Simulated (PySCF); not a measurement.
Gas-phase reaction: 5 CH₃SiH + 3 SiH₂ ⇌ C₅H₆ (cyclopentadiene) + 4 Si₂H₅

Method: PySCF energies (xtb for GFN2) plus ideal-gas RRHO corrections (1 bar). † marks an energy on the PBE0/def2-TZVP geometry and frequencies; other levels use their own. MP2 and CCSD(T) freeze the core. 6-31G* has spherical d functions here. Open shells (unrestricted): Si₂H₅ (multiplicity 2); the rest are closed-shell singlets. GFN2 has no spin-polarisation term. CH₃SiH, Si₂H₅: computed as isolated molecules; such fragments, hydroxides, amides, oligomers or adducts are transient or little studied in the gas. MP2 isn't extrapolated to the basis-set limit; its ΔH°(298 K) is -898.4 kJ in def2-SVP and -883.3 kJ in def2-TZVPP. CCSD(T) isn't extrapolated to the basis-set limit. The harmonic model lacks anharmonicity and excited electronic states, which grow with temperature; levels with a mode under 35 cm⁻¹ are left out. Internal rotation in CH₃SiH, Si₂H₅ is treated as a harmonic vibration of one conformer, which makes the entropy rough. Warning, point group unlike the PBE0 one: C₅H₆ (cyclopentadiene) (GFN2-xTB).

```csv
level,"ΔE electronic, kJ","ΔH°(298 K), kJ","ΔS°(298 K), J/K","ΔG°(2500 K), kJ"
CCSD(T)/def2-SVP†,-794,-796,-487,309
GFN2-xTB,-789,-812,-447,140
HF/6-31G*,-844,-843,-483,263
M06-2X/def2-TZVP†,-778,-779,-487,325
MP2/def2-TZVPP†,-882,-883,-487,221
PBE0/def2-QZVP†,-910,-911,-487,193
PBE0/def2-SVP†,-932,-933,-487,171
r2SCAN/def2-TZVP†,-1001,-1003,-487,102
LDA/def2-TZVP†,-970,-972,-487,133
```
ΔH° is lowest at r2SCAN/def2-TZVP† and highest at M06-2X/def2-TZVP†. No reference value is set beside these.
